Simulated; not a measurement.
# C2H5ClN2: two geometries relaxed, part 2 of 2

Are the two ends of the shift of H7 from C1 to N4 separate minima, and which lies lower? Each is relaxed from a guess. SMILES of the start: CNC(=N)Cl.

RKS CAM-B3LYP-D4/6-31G*. The steps go on from the part before.

### 3 Relaxing end B

The second end starts from a geometry with the move made by hand.

Input file input.yaml:

```yaml
crystal:
  periodic: [false, false, false]
  atoms:
    - { symbol: C, position_ang: [-0.9246, -1.0709, 0.0011] }
    - { symbol: "N", position_ang: [-0.5882, 0.3506, 0.1419] }
    - { symbol: C, position_ang: [0.6564, 0.7637, -0.086] }
    - { symbol: "N", position_ang: [1.6968, 0.1241, -0.6706] }
    - { symbol: Cl, position_ang: [1.0636, 2.3046, 0.5201] }
    - { symbol: H, position_ang: [-2.0566, -1.104, 0.1084] }
    - { symbol: H, position_ang: [1.35896, -0.79416, -1.0231] }
    - { symbol: H, position_ang: [-0.4503, -1.6333, 0.7397] }
    - { symbol: H, position_ang: [-1.0862, 0.9002, 0.8835] }
    - { symbol: H, position_ang: [2.4571, 0.7141, -0.6343] }
basis:
  gaussian: { orbitals: "6-31G*" }
hamiltonian:
  xc: cam_b3lyp
  dispersion: d4
relax:
  f_tol: 0.02
  max_steps: 50
```

Launch:

```bash
$ dft run input.yaml --threads 2 --pin off --max-ram 3072MiB --backend cpu --events-out ev --progress --plain --runs-dir out
```

What it wrote:

```text
Warning: RAYON_NUM_THREADS=2 ignored (pool sized by the plan → 2); use --threads N
The last accepted step is kept in <dir> (removed where the run ends without a failure and the disk answers)
Engine: dft, aarch64-unknown-linux-gnu
Functional definition: CAM-B3LYP
  parameter alpha = 0.19
  parameter beta = 0.46
  parameter omega = 0.33/bohr
  parameter ac = 0.81
  exchange = (1 - alpha - beta)*b88_x + beta*b88_x_sr(omega) + alpha*exact_x + beta*exact_x_lr(omega)
  correlation = (1 - ac)*vwn5_c + ac*lyp_c
1012 factors; integrals over basis functions are off by at most 5.1e-4 eV
328 factors; integrals over basis functions are off by at most 9.3e-7 eV
mean field evaluation 1: about -17644.8603 eV, gradient 5.4e1 eV
mean field evaluation 2: about -17638.2974 eV, gradient 7.4e1 eV
mean field evaluation 4: about -17651.4588 eV, gradient 4.3e0 eV
mean field evaluation 8: about -17651.5177 eV, gradient 1.8e-1 eV
mean field evaluation 16: about -17651.5178 eV, gradient 1.3e-4 eV
mean field -17651.51783553 eV, -648.6813158271 hartree, gradient 2.9e-5 eV, S^2 0.000000; 0 other end points of the search recorded, 0 dependent functions left out
the calculation of the forces begins
reference -17651.51793652 eV, -648.6813195387 hartree; 24, 24 occupied and 65, 65 virtual orbitals, 1012 factors
relax step   1: F+E_penalty+E_count = -17651.69240628 eV  Δ(F+E_penalty+E_count) = +0.000e0 eV  max|allowed force component| = 4.867e0 eV/Å  Δτ_max = 0.0000 Å  (31 SCF iters, accepted)
these checks for a lower state are left out or cut short: starts, cluster_reference, orbital_swaps, neighbouring_geometries, increment
1012 factors; integrals over basis functions are off by at most 4.7e-4 eV
328 factors; integrals over basis functions are off by at most 9.5e-7 eV
mean field -17652.24173098 eV, -648.7079184943 hartree, gradient 2.0e-5 eV, S^2 0.000000; 0 other end points of the search recorded, 0 dependent functions left out
the calculation of the forces begins
reference -17652.24183133 eV, -648.7079221822 hartree; 24, 24 occupied and 65, 65 virtual orbitals, 1012 factors
relax step   2: F+E_penalty+E_count = -17652.41641496 eV  Δ(F+E_penalty+E_count) = -7.240e-1 eV  max|allowed force component| = 1.444e0 eV/Å  Δτ_max = 0.1946 Å  (35 SCF iters, accepted)
these checks for a lower state are left out or cut short: starts, cluster_reference, orbital_swaps, neighbouring_geometries, increment
1012 factors; integrals over basis functions are off by at most 4.3e-4 eV
328 factors; integrals over basis functions are off by at most 9.8e-7 eV
mean field evaluation 32: about -17652.4118 eV, gradient 1.9e-5 eV
mean field -17652.41178458 eV, -648.7141678488 hartree, gradient 1.9e-5 eV, S^2 0.000000; 0 other end points of the search recorded, 0 dependent functions left out
the calculation of the forces begins
reference -17652.41188484 eV, -648.7141715333 hartree; 24, 24 occupied and 65, 65 virtual orbitals, 1012 factors
relax step   3: F+E_penalty+E_count = -17652.58833191 eV  Δ(F+E_penalty+E_count) = -1.719e-1 eV  max|allowed force component| = 1.357e0 eV/Å  Δτ_max = 0.2000 Å  (35 SCF iters, accepted)
these checks for a lower state are left out or cut short: starts, cluster_reference, orbital_swaps, neighbouring_geometries, increment
1012 factors; integrals over basis functions are off by at most 4.2e-4 eV
328 factors; integrals over basis functions are off by at most 9.9e-7 eV
mean field -17652.55136421 eV, -648.7192973055 hartree, gradient 1.9e-5 eV, S^2 0.000000; 0 other end points of the search recorded, 0 dependent functions left out
the calculation of the forces begins
reference -17652.55146517 eV, -648.7193010160 hartree; 24, 24 occupied and 65, 65 virtual orbitals, 1012 factors
relax step   4: F+E_penalty+E_count = -17652.72716903 eV  Δ(F+E_penalty+E_count) = -1.388e-1 eV  max|allowed force component| = 6.043e-1 eV/Å  Δτ_max = 0.1948 Å  (33 SCF iters, accepted)
these checks for a lower state are left out or cut short: starts, cluster_reference, orbital_swaps, neighbouring_geometries, increment
1012 factors; integrals over basis functions are off by at most 4.2e-4 eV
328 factors; integrals over basis functions are off by at most 9.9e-7 eV
mean field -17652.58505522 eV, -648.7205354273 hartree, gradient 1.4e-5 eV, S^2 0.000000; 0 other end points of the search recorded, 0 dependent functions left out
the calculation of the forces begins
reference -17652.58515606 eV, -648.7205391333 hartree; 24, 24 occupied and 65, 65 virtual orbitals, 1012 factors
relax step   5: F+E_penalty+E_count = -17652.76097281 eV  Δ(F+E_penalty+E_count) = -3.380e-2 eV  max|allowed force component| = 4.189e-1 eV/Å  Δτ_max = 0.0759 Å  (33 SCF iters, accepted)
these checks for a lower state are left out or cut short: starts, cluster_reference, orbital_swaps, neighbouring_geometries, increment
1012 factors; integrals over basis functions are off by at most 4.2e-4 eV
328 factors; integrals over basis functions are off by at most 9.9e-7 eV
mean field -17652.60101481 eV, -648.7211219314 hartree, gradient 1.6e-5 eV, S^2 0.000000; 0 other end points of the search recorded, 0 dependent functions left out
the calculation of the forces begins
reference -17652.60111601 eV, -648.7211256508 hartree; 24, 24 occupied and 65, 65 virtual orbitals, 1012 factors
relax step   6: F+E_penalty+E_count = -17652.77722218 eV  Δ(F+E_penalty+E_count) = -1.625e-2 eV  max|allowed force component| = 1.931e-1 eV/Å  Δτ_max = 0.0778 Å  (34 SCF iters, accepted)
these checks for a lower state are left out or cut short: starts, cluster_reference, orbital_swaps, neighbouring_geometries, increment
1012 factors; integrals over basis functions are off by at most 4.2e-4 eV
328 factors; integrals over basis functions are off by at most 9.9e-7 eV
[...]
relax step   7: F+E_penalty+E_count = -17652.78127551 eV  Δ(F+E_penalty+E_count) = -4.053e-3 eV  max|allowed force component| = 1.478e-1 eV/Å  Δτ_max = 0.0335 Å  (33 SCF iters, accepted)
relax step   8: F+E_penalty+E_count = -17652.78299112 eV  Δ(F+E_penalty+E_count) = -1.716e-3 eV  max|allowed force component| = 8.383e-2 eV/Å  Δτ_max = 0.0223 Å  (33 SCF iters, accepted)
relax step   9: F+E_penalty+E_count = -17652.78305121 eV  Δ(F+E_penalty+E_count) = -6.010e-5 eV  max|allowed force component| = 1.102e-1 eV/Å  Δτ_max = 0.0165 Å  (33 SCF iters, accepted)
relax step  10: F+E_penalty+E_count = -17652.78411921 eV  Δ(F+E_penalty+E_count) = -1.068e-3 eV  max|allowed force component| = 8.820e-2 eV/Å  Δτ_max = 0.0072 Å  (28 SCF iters, accepted)
relax step  11: F+E_penalty+E_count = -17652.78900837 eV  Δ(F+E_penalty+E_count) = -4.889e-3 eV  max|allowed force component| = 1.813e-1 eV/Å  Δτ_max = 0.0363 Å  (33 SCF iters, accepted)
relax step  12: F+E_penalty+E_count = -17652.81851437 eV  Δ(F+E_penalty+E_count) = -2.951e-2 eV  max|allowed force component| = 5.433e-1 eV/Å  Δτ_max = 0.0728 Å  (34 SCF iters, accepted)
relax step  13: F+E_penalty+E_count = -17653.12314660 eV  Δ(F+E_penalty+E_count) = -3.046e-1 eV  max|allowed force component| = 2.180e0 eV/Å  Δτ_max = 0.1845 Å  (35 SCF iters, accepted)
relax step  14: F+E_penalty+E_count = -17653.95411450 eV  Δ(F+E_penalty+E_count) = -8.310e-1 eV  max|allowed force component| = 3.000e0 eV/Å  Δτ_max = 0.1949 Å  (32 SCF iters, accepted)
relax step  15: F+E_penalty+E_count = -17654.71409137 eV  Δ(F+E_penalty+E_count) = -7.600e-1 eV  max|allowed force component| = 1.544e0 eV/Å  Δτ_max = 0.1994 Å  (32 SCF iters, accepted)
relax step  16: F+E_penalty+E_count = -17655.05247937 eV  Δ(F+E_penalty+E_count) = -3.384e-1 eV  max|allowed force component| = 1.728e0 eV/Å  Δτ_max = 0.1999 Å  (32 SCF iters, accepted)
relax step  17: F+E_penalty+E_count = -17655.19840582 eV  Δ(F+E_penalty+E_count) = -1.459e-1 eV  max|allowed force component| = 1.528e0 eV/Å  Δτ_max = 0.1978 Å  (31 SCF iters, accepted)
relax step  18: F+E_penalty+E_count = -17655.19958224 eV  Δ(F+E_penalty+E_count) = -1.176e-3 eV  max|allowed force component| = 1.811e0 eV/Å  Δτ_max = 0.1999 Å  (32 SCF iters, accepted)
relax step  19: F+E_penalty+E_count = -17655.29150364 eV  Δ(F+E_penalty+E_count) = -9.192e-2 eV  max|allowed force component| = 5.070e-1 eV/Å  Δτ_max = 0.2000 Å  (31 SCF iters, accepted)
relax step  20: F+E_penalty+E_count = -17655.28604751 eV  Δ(F+E_penalty+E_count) = +5.456e-3 eV  max|allowed force component| = 5.944e-1 eV/Å  Δτ_max = 0.0664 Å  (29 SCF iters, rejected (line search))
relax step  21: F+E_penalty+E_count = -17655.30270687 eV  Δ(F+E_penalty+E_count) = -1.120e-2 eV  max|allowed force component| = 1.169e-1 eV/Å  Δτ_max = 0.0324 Å  (29 SCF iters, accepted)
relax step  22: F+E_penalty+E_count = -17655.31334416 eV  Δ(F+E_penalty+E_count) = -1.064e-2 eV  max|allowed force component| = 8.858e-2 eV/Å  Δτ_max = 0.1000 Å  (31 SCF iters, accepted)
relax step  23: F+E_penalty+E_count = -17655.31449387 eV  Δ(F+E_penalty+E_count) = -1.150e-3 eV  max|allowed force component| = 4.281e-1 eV/Å  Δτ_max = 0.1463 Å  (31 SCF iters, accepted)
relax step  24: F+E_penalty+E_count = -17655.31857454 eV  Δ(F+E_penalty+E_count) = -4.081e-3 eV  max|allowed force component| = 3.579e-1 eV/Å  Δτ_max = 0.0929 Å  (31 SCF iters, accepted)
[...]
328 factors; integrals over basis functions are off by at most 1.0e-6 eV
mean field -17655.15526076 eV, -648.8149887387 hartree, gradient 8.5e-5 eV, S^2 0.000000; 0 other end points of the search recorded, 0 dependent functions left out
the calculation of the forces begins
reference -17655.15536060 eV, -648.8149924079 hartree; 24, 24 occupied and 65, 65 virtual orbitals, 1012 factors
relax step  25: F+E_penalty+E_count = -17655.32584226 eV  Δ(F+E_penalty+E_count) = -7.268e-3 eV  max|allowed force component| = 1.430e-1 eV/Å  Δτ_max = 0.0410 Å  (29 SCF iters, accepted)
these checks for a lower state are left out or cut short: starts, cluster_reference, orbital_swaps, neighbouring_geometries, increment
1012 factors; integrals over basis functions are off by at most 4.1e-4 eV
328 factors; integrals over basis functions are off by at most 1.0e-6 eV
mean field -17655.15670441 eV, -648.8150417919 hartree, gradient 8.9e-5 eV, S^2 0.000000; 0 other end points of the search recorded, 0 dependent functions left out
the calculation of the forces begins
reference -17655.15680416 eV, -648.8150454579 hartree; 24, 24 occupied and 65, 65 virtual orbitals, 1012 factors
relax step  26: F+E_penalty+E_count = -17655.32731785 eV  Δ(F+E_penalty+E_count) = -1.476e-3 eV  max|allowed force component| = 1.311e-1 eV/Å  Δτ_max = 0.0229 Å  (29 SCF iters, accepted)
these checks for a lower state are left out or cut short: starts, cluster_reference, orbital_swaps, neighbouring_geometries, increment
1012 factors; integrals over basis functions are off by at most 4.1e-4 eV
328 factors; integrals over basis functions are off by at most 1.0e-6 eV
mean field -17655.15676375 eV, -648.8150439728 hartree, gradient 8.9e-5 eV, S^2 0.000000; 0 other end points of the search recorded, 0 dependent functions left out
the calculation of the forces begins
reference -17655.15686362 eV, -648.8150476430 hartree; 24, 24 occupied and 65, 65 virtual orbitals, 1012 factors
relax step  27: F+E_penalty+E_count = -17655.32738606 eV  Δ(F+E_penalty+E_count) = -6.822e-5 eV  max|allowed force component| = 1.607e-1 eV/Å  Δτ_max = 0.0138 Å  (30 SCF iters, accepted)
these checks for a lower state are left out or cut short: starts, cluster_reference, orbital_swaps, neighbouring_geometries, increment
1012 factors; integrals over basis functions are off by at most 4.1e-4 eV
328 factors; integrals over basis functions are off by at most 9.9e-7 eV
mean field evaluation 192: about -17655.1574 eV, gradient 9.0e-2 eV
mean field -17655.15740982 eV, -648.8150677155 hartree, gradient 8.9e-5 eV, S^2 0.000000; 0 other end points of the search recorded, 0 dependent functions left out
the calculation of the forces begins
reference -17655.15750958 eV, -648.8150713817 hartree; 24, 24 occupied and 65, 65 virtual orbitals, 1012 factors
relax step  28: F+E_penalty+E_count = -17655.32801217 eV  Δ(F+E_penalty+E_count) = -6.261e-4 eV  max|allowed force component| = 4.587e-2 eV/Å  Δτ_max = 0.0165 Å  (29 SCF iters, accepted)
these checks for a lower state are left out or cut short: starts, cluster_reference, orbital_swaps, neighbouring_geometries, increment
1012 factors; integrals over basis functions are off by at most 4.1e-4 eV
328 factors; integrals over basis functions are off by at most 1.0e-6 eV
mean field -17655.15727476 eV, -648.8150627522 hartree, gradient 1.9e-5 eV, S^2 0.000000; 0 other end points of the search recorded, 0 dependent functions left out
the calculation of the forces begins
reference -17655.15737455 eV, -648.8150664193 hartree; 24, 24 occupied and 65, 65 virtual orbitals, 1012 factors
relax step  29: F+E_penalty+E_count = -17655.32788711 eV  Δ(F+E_penalty+E_count) = +1.251e-4 eV  max|allowed force component| = 7.541e-2 eV/Å  Δτ_max = 0.0054 Å  (27 SCF iters, rejected (line search))
these checks for a lower state are left out or cut short: starts, cluster_reference, orbital_swaps, neighbouring_geometries, increment
1012 factors; integrals over basis functions are off by at most 4.1e-4 eV
328 factors; integrals over basis functions are off by at most 1.0e-6 eV
mean field -17655.15748056 eV, -648.8150703151 hartree, gradient 1.3e-5 eV, S^2 0.000000; 0 other end points of the search recorded, 0 dependent functions left out
the calculation of the forces begins
reference -17655.15758034 eV, -648.8150739819 hartree; 24, 24 occupied and 65, 65 virtual orbitals, 1012 factors
relax step  30: F+E_penalty+E_count = -17655.32808472 eV  Δ(F+E_penalty+E_count) = -7.255e-5 eV  max|allowed force component| = 3.359e-3 eV/Å  Δτ_max = 0.0026 Å  (26 SCF iters, accepted)
1012 factors; integrals over basis functions are off by at most 4.1e-4 eV
328 factors; integrals over basis functions are off by at most 1.0e-6 eV
mean field evaluation 224: about -17655.1575 eV, gradient 3.2e-5 eV
mean field -17655.15748056 eV, -648.8150703151 hartree, gradient 1.3e-5 eV, S^2 0.000000; 1 other end points of the search recorded, 0 dependent functions left out
the calculation of the forces begins
reference -17655.15758034 eV, -648.8150739819 hartree; 24, 24 occupied and 65, 65 virtual orbitals, 1012 factors
Total energy: -17655.32818450 eV, -648.8213435690 hartree
Atom 0 at    -0.642324    -1.024268    -0.056857 Å, force     0.001367     0.001422     0.000298 eV/Å
Atom 1 at    -0.398650     0.390186     0.144563 Å, force     0.001353     0.000122     0.000272 eV/Å
Atom 2 at     0.860523     0.872692     0.002593 Å, force     0.000050    -0.003088    -0.000569 eV/Å
Atom 3 at     1.836904     0.205497    -0.426436 Å, force    -0.000991     0.002643     0.003359 eV/Å
Atom 4 at     0.945590     2.600882     0.470129 Å, force     0.000088    -0.000047     0.000512 eV/Å
Atom 5 at    -1.716961    -1.203199     0.004639 Å, force    -0.000276    -0.000675     0.000413 eV/Å
Atom 6 at    -0.285384    -1.315943    -1.046043 Å, force    -0.000783     0.000692     0.000098 eV/Å
Atom 7 at    -0.124292    -1.641878     0.685927 Å, force     0.001122     0.000693    -0.000993 eV/Å
Atom 8 at    -1.033906     0.917202     0.721103 Å, force    -0.001185     0.000071    -0.001494 eV/Å
Atom 9 at     2.685459     0.753769    -0.518919 Å, force    -0.000745    -0.001834    -0.001897 eV/Å
Dipole moment:    -0.359703    -0.106181     0.155943 e Å
```

It took 84 s on 2 threads of Arm Neoverse V1, shared host; peak memory 0.22 GiB.

Relaxation path, one in 2:

```tsv
step	energy from step 1 (eV)	largest force component (eV/Å)
1	0.0000	4.8665
3	-0.8959	1.3568
5	-1.0686	0.4189
7	-1.0889	0.1478
9	-1.0906	0.1102
11	-1.0966	0.1813
13	-1.4307	2.1805
15	-3.0217	1.5443
17	-3.5060	1.5277
19	-3.5991	0.5070
21	-3.6103	0.1169
23	-3.6221	0.4281
25	-3.6334	0.1430
27	-3.6350	0.1607
29x	-3.6355	0.0754
30	-3.6357	0.0034
```

Step 1 is the start. 2 steps were tried and not accepted (marked x).

After: Bond lengths: C1–N2 1.449 Å, N2–C3 1.356 Å, C3–N4 1.258 Å, C3–Cl5 1.792 Å, C1–H6 1.091 Å, C1–H7 1.091 Å, C1–H8 1.096 Å, N2–H9 1.007 Å, N4–H10 1.014 Å. Angles: C1–N2–C3 119.3°, C1–N2–H9 119.0°, C3–N2–H9 117.4°, N2–C1–H6 108.5°, N2–C1–H7 109.4°, N2–C1–H8 112.1°, H6–C1–H7 109.2°, H6–C1–H8 109.6°, H7–C1–H8 108.0°, N2–C3–N4 124.6°, N2–C3–Cl5 111.1°, N4–C3–Cl5 124.3°, C3–N4–H10 113.2°.

Pairs that crossed the distance rule for bonds on the way: came closer C1–H7; moved apart N4–H7.

### 4 Results

This closing draws on all 2 parts.

| quantity | value |
| --- | --- |
| end A | 9 moves, 0.767 eV lower |
| end B | 27 moves, 3.636 eV lower |
| largest difference between the ends | 0.02 Å |
| end B relative to end A | +0.000 eV |

**Reading.** Both starts fell into the same minimum (no atom differs by more than 0.02 Å), so from this start no second minimum was found and no band was run; another arrangement could still be one.
